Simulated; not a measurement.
Input:

Input:
```yaml
crystal:
  periodic: [false, false, false]
  atoms:
    - {symbol: C, position_ang: [0.00927826, 0.04390072, 0.73276424]}
    - {symbol: N, position_ang: [0.03843455, 1.24399121, 0.00042419]}
    - {symbol: C, position_ang: [-0.00951059, 0.04996726, -0.74055468]}
    - {symbol: H, position_ang: [-0.90962066, -0.30385906, 1.27422780]}
    - {symbol: H, position_ang: [-0.94170822, -0.29347287, -1.26164956]}
    - {symbol: H, position_ang: [0.91721874, -0.36257954, 1.25110708]}
    - {symbol: H, position_ang: [0.88512317, -0.35229365, -1.28515347]}
basis:
  gaussian:
    orbitals: def2-TZVP
hamiltonian:
  xc: b3lyp
  dispersion: d3bj
total_charge: -1
relax: {f_tol: 0.002, max_steps: 150}
```

Task: Predict the final energy.

Result: -133.34154 Eh (B3LYP-D3(BJ)/def2-TZVP). The basis has 117 functions. The run takes very roughly 25 core-seconds.

It need not be the lowest isomer of its formula. Whether it binds its extra electron was not tested at this geometry.
